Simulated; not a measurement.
bcc Mo

The numbers are results of PBE (PAW), not measurements.

Run with plane-wave cutoff 500 eV, 18×8×1 k mesh (along the axes of the cell as run), Fermi–Dirac smearing 0.1 eV, scalar-relativistic PAW data made under PBE.

Cell: relaxed at this level.

```
Item                                 Result
--------------------------------  ---------
surface energy of the (210) face  3.12 J/m²
work function of the (210) face     4.09 eV
```

The slab of 20 atoms is relaxed and unreconstructed.

The result took very roughly 2.6 core-hours.

The program is an electronic-structure code.
